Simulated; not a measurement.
# Cost against result

Saddle point of C₃H₇F, closed shell (C₃H₆ (C=CC) + HF → C₃H₆ (C=CC) + HF; bonds formed: H1–F7, C5–H6; bonds broken: H1–C2, H6–F7), PBE0-D4/def2-TZVP structure:

```csv
atom,x (Å),y (Å),z (Å)
H1,0.3334,0.7076,0.9990
C2,1.1765,0.4687,0.0701
C3,0.3754,-0.6261,-0.2884
H4,0.6928,-1.6111,0.0533
C5,-0.9678,-0.4776,-0.6663
H6,-1.1730,0.0428,0.4816
F7,-0.9010,0.8301,1.5568
H8,2.1786,0.2728,0.4327
H9,1.0604,1.3871,-0.5031
H10,-1.5504,-1.3730,-0.8479
H11,-1.2247,0.3786,-1.2879
```

Barriers are electronic and count from the start structure reached by relaxing down the imaginary mode.

Program: an electronic-structure code. Basis: as named in each row. Cores are frozen in the correlated methods. B3LYP uses VWN-RPA correlation. Extrapolation: Hartree–Fock as exp(−7.88 √X), correlation as X^−2.97.

Times are rough, for one single point on 4 threads of a shared host (Arm Neoverse V1).

The estimate by CCSD(T) at an estimated basis limit (MP2 extrapolated from triple and quadruple zeta, plus CCSD(T) − MP2 in triple zeta) is 55.83 kcal/mol.

```csv
method,basis,time (s),barrier (kcal/mol),method less estimate
HF,STO-3G,under 1,92.40,36.56
PBE-D4,STO-3G,under 1,23.72,-32.11
SPW92,def2-SVP,under 1,26.01,-29.82
B3LYP-D4,6-31G,under 1,40.57,-15.26
PBE-D4,def2-SVP,under 1,35.24,-20.60
PBE0-D4,def2-SVP,under 1,43.60,-12.23
SPW92,def2-TZVPP,under 1,31.81,-24.02
PBE-D4,def2-TZVPP,1,40.86,-14.97
BLYP-D4,def2-TZVPP,2,44.72,-11.11
B3LYP-D4,def2-TZVPP,2,49.70,-6.13
BHLYP-D4,def2-TZVPP,2,56.93,1.10
PBE0-D4,def2-TZVPP,2,47.78,-8.05
CAM-B3LYP-D4,def2-TZVPP,2,50.39,-5.44
r2SCAN-D4,def2-TZVPP,3,44.09,-11.75
r2SCAN0-D4,def2-TZVPP,3,49.56,-6.27
wB97M-V,def2-SVP,3,46.98,-8.85
CCSD(T),def2-SVP,3,56.90,1.06
PBE-QIDH,def2-TZVPP,4,52.93,-2.91
RPA on PBE,def2-TZVPP,4,54.50,-1.34
B2PLYP,def2-TZVPP,4,52.12,-3.72
wB97X-V,def2-TZVPP,5,51.50,-4.34
wB97M-V,def2-TZVPP,6,51.68,-4.15
B97M-V,def2-TZVPP,6,48.87,-6.96
MP2,def2-QZVPP,22,55.00,-0.84
CCSD(T),def2-TZVPP,81,56.57,0.74
```

All methods are single points on the PBE0-D4 structures.

No T1 diagnostic of these runs exceeds 0.020.
